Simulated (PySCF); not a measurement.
# S2F2 (Thio-thionyl fluoride) at 6 levels

Wanted: a comparison of 6 runs (B2PLYP/def2-SVPD, CAM-B3LYP/def2-SVPD, PBE/def2-SVPD, SVWN5/def2-SVPD, wB97X/def2-SVPD, SCS-MP2/def2-SVPD) of S2F2 (Thio-thionyl fluoride). The job is set up through a Python script.

Program for the calculation: PySCF 2.14.0.

2 further runs of the same task are left out: 2 set aside as unsound or not needed.

### Step 1. The molecule

The species is S2F2 (4 atoms), meant as a singlet with charge 0. As SMILES, `FS(F)=S`. The coordinates come from a GFN2-xTB relaxation.

Bond lengths: F1–S2 1.681 Å, S2–F3 1.682 Å, S2–S4 1.873 Å. Angles: F1–S2–F3 90.0°, F1–S2–S4 108.4°, F3–S2–S4 108.4°.

### Step 2. A single-point energy at B2PLYP/def2-SVPD (run 1)

The input, geometry.xyz:

```xyz
4

F      0.766610     0.341640     1.237090
S     -0.514710    -0.073220     0.231030
F      0.333030    -1.428520    -0.291570
S     -0.584940     1.160090    -1.176550
```

The input, job.py:

```python
from pyscf import gto, dft, mp

molecule = gto.M(
    atom='geometry.xyz',
    spin=0,
    verbose=4,
    basis='def2-svpd',
    max_memory=1860,
)

myscf = dft.RKS(molecule, xc='0.53*HF + 0.47*B88, 0.73*LYP')
myscf.grids.level = 5
myscf.conv_tol = 1e-10
myscf.kernel()
if not myscf.converged:
    myscf = myscf.newton().run(myscf.mo_coeff, myscf.mo_occ)

pt = mp.MP2(myscf, frozen=12).run()
etot = myscf.e_tot + 0.27 * pt.e_corr
print('PT2 part  %.8f' % (0.27 * pt.e_corr))
print('E(%s) = %.9f' % ('B2PLYP', etot))
```

Command:

```sh
OMP_NUM_THREADS=1 python job.py
```

The program printed:

```text
PySCF version 2.14.0

[... 78 lines left out ...]
converged SCF energy = -994.991195960695
[... 1 line left out ...]
******** <class 'pyscf.mp.mp2.RMP2'> ********
nocc = 13, nmo = 88
frozen orbitals 12
E(RMP2) = -995.867122295684  E_corr = -0.875926334989037
E(SCS-RMP2) = -995.829055923663  E_corr = -0.837859962967882
E_corr(same-spin) = -0.246059583483418
E_corr(oppo-spin) = -0.629866751505619
PT2 part  -0.23650011
E(B2PLYP) = -995.227696071
```

Run time: 47 s. Hardware: 1 thread of Intel Xeon at 2.50GHz (Skylake/Cascade Lake), shared host; peak memory 0.51 GiB.

### Step 3. A single-point energy at CAM-B3LYP/def2-SVPD (run 2)

The input, run.py:

```python
# Thio-thionyl fluoride
from pyscf import gto, dft

mol = gto.M(
    atom=[
    ('F', (0.766610, 0.341640, 1.237090)),
    ('S', (-0.514710, -0.073220, 0.231030)),
    ('F', (0.333030, -1.428520, -0.291570)),
    ('S', (-0.584940, 1.160090, -1.176550)),
],
    charge=0,
    basis='def2-svpd',
    max_memory=1860,
    verbose=4,
)

mf = dft.RKS(mol, xc='cam-b3lyp')
mf.conv_tol = 1e-10
mf.grids.level = 5
mf.kernel()
if not mf.converged:
    mf = mf.newton().run(mf.mo_coeff, mf.mo_occ)

etot = mf.e_tot
print('E(%s) = %.9f' % ('CAM-B3LYP', etot))
```

Command:

```sh
OMP_NUM_THREADS=1 python run.py
```

The program printed:

```text
PySCF version 2.14.0

[... 76 lines left out ...]
converged SCF energy = -995.610894467167
E(CAM-B3LYP) = -995.610894467
```

It took 76 s on 1 thread of Intel Xeon at 2.50GHz (Skylake/Cascade Lake), shared host; peak memory 0.51 GiB.

### Step 4. A single-point energy at PBE/def2-SVPD (run 3)

The input, calc.py:

```python
from pyscf import gto, dft

molecule = gto.M(
    atom=[
    ('F', (0.766610, 0.341640, 1.237090)),
    ('S', (-0.514710, -0.073220, 0.231030)),
    ('F', (0.333030, -1.428520, -0.291570)),
    ('S', (-0.584940, 1.160090, -1.176550)),
],
    verbose=3,
    basis='def2-svpd',
    max_memory=1860,
)

mf = dft.RKS(molecule, xc='pbe')
mf.conv_tol = 1e-10
mf.grids.level = 5
mf.kernel()
if not mf.converged:
    mf = mf.newton().run(mf.mo_coeff, mf.mo_occ)

e_final = mf.e_tot
print(f'total energy: {e_final:.8f} hartree')
```

Command:

```sh
OMP_NUM_THREADS=1 python calc.py
```

The program printed:

```text
converged SCF energy = -995.13842179669
total energy: -995.13842180 hartree
```

Run time: 64 s. Hardware: 1 thread of Intel Xeon at 2.50GHz (Skylake/Cascade Lake), shared host; peak memory 0.51 GiB.

Runs 4 to 5 aren't shown in full; the table further down has their settings and results.

### Step 5. A single-point energy at SCS-MP2/def2-SVPD (run 6)

The input, run.py:

```python
from pyscf import gto, mp

mol = gto.Mole()
mol.atom = [
    ('F', (0.766610, 0.341640, 1.237090)),
    ('S', (-0.514710, -0.073220, 0.231030)),
    ('F', (0.333030, -1.428520, -0.291570)),
    ('S', (-0.584940, 1.160090, -1.176550)),
]
mol.charge = 0
mol.spin = 0
mol.basis = 'def2-svpd'
mol.verbose = 3
mol.max_memory = 1860
mol.build()

mf = mol.RHF()
mf.conv_tol = 1e-10
mf.kernel()
if not mf.converged:
    mf = mf.newton().run(mf.mo_coeff, mf.mo_occ)

pt = mp.MP2(mf, frozen=12).run()
etot = mf.e_tot + 1.2 * pt.e_corr_os + pt.e_corr_ss / 3
print('Final energy', etot)
```

Command:

```sh
OMP_NUM_THREADS=1 python run.py
```

The program printed:

```text
converged SCF energy = -993.450805282542
E(RMP2) = -994.14955787491  E_corr = -0.698752592368092
E(SCS-RMP2) = -994.121217985117  E_corr = -0.670412702574453
Final energy -994.1212179851167
```

It took 8.8 s on 1 thread of Intel Xeon at 2.50GHz (Skylake/Cascade Lake), shared host; peak memory 0.26 GiB.

### Step 6. Overview of the runs

```
run                level  frozen core orbitals  integration grid  energy (Eh)  dipole moment (D) of the reference  HOMO energy (eV)  LUMO energy (eV)  wall time
  1     B2PLYP/def2-SVPD                    12                 5  -995.227696                                1.73             -9.55             -1.73       47 s
  2  CAM-B3LYP/def2-SVPD                     –                 5  -995.610894                                1.69             -9.86             -1.92       76 s
  3        PBE/def2-SVPD                     –                 5  -995.138422                                1.49             -7.41             -3.84       64 s
  4      SVWN5/def2-SVPD                     –                 5  -991.686206                                1.57             -7.56             -4.02       26 s
  5      wB97X/def2-SVPD                     –                 5  -995.581096                                1.57            -10.86             -0.93       78 s
  6    SCS-MP2/def2-SVPD                    12                 –  -994.121218                                1.77            -11.25              0.49      8.8 s
```

### Step 7. Summary of results

| quantity | value |
| --- | --- |
| run 6: total energy | -994.12122 Eh |
| run 6: dipole moment (Hartree–Fock density) | 1.77 D |
| run 6: HOMO energy (Hartree–Fock orbitals) | -11.25 eV |
| run 6: LUMO energy (Hartree–Fock orbitals) | 0.49 eV |
| run 6: HOMO–LUMO gap (Hartree–Fock orbitals) | 11.74 eV |
| run 6: correlation energy (12 core orbitals frozen) | -670.4 mEh |

In words: Over runs 1, 2, 3, 4, 5 the dipole moment (its size) runs from 1.49 D (PBE/def2-SVPD) to 1.73 D (B2PLYP/def2-SVPD). A double hybrid's value is that of its SCF part. Over runs 1, 2, 3, 4, 5 the HOMO–LUMO gap runs from 3.54 eV (SVWN5/def2-SVPD) to 9.93 eV (wB97X/def2-SVPD). Totals of different functionals can't be ranked against each other. All runs together took 5 min, the longest 78 s.
